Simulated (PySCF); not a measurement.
Gas-phase reaction: 2 CH3COOH = 2 CH3CHO (ethanal) + O2

Energies from PySCF, thermal terms from the rigid-rotor harmonic-oscillator model, ideal gas at 1 bar. 'Table' is the NASA 1993 thermochemical table (part measured, part estimated). † marks an energy on the PBE0/def2-TZVP geometry and frequencies; other levels use their own. CCSD(T) freezes the core. 6-31G* has spherical d functions here. Open shells (unrestricted): O2 (multiplicity 3); the rest are closed-shell singlets. CCSD(T) isn't extrapolated to the basis-set limit; its ΔH°(298 K) is 500.7 kJ in def2-SVP and 517.7 kJ in def2-TZVPP. The harmonic model lacks anharmonicity and excited electronic states, which grow with temperature; levels with a mode under 35 cm⁻¹ are left out. Internal rotation in CH3COOH, CH3CHO (ethanal) is treated as a harmonic vibration of one conformer, which makes the entropy rough.

```tsv
level	ΔH°(298 K), kJ	minus table	ΔG°(1000 K), kJ
table	532.1	-	366.3
CCSD(T)/def2-SVP†	500.7	-31.4	349.5
HF/6-31G*	434.4	-97.7	275.3
PBE/def2-SVP	501.6	-30.5	350.9
PBE0/def2-SVP†	521.1	-11.0	369.9
r2SCAN/def2-TZVP†	504.9	-27.2	353.7
ωB97X-V/def2-TZVP†	505.2	-26.9	354.0
```
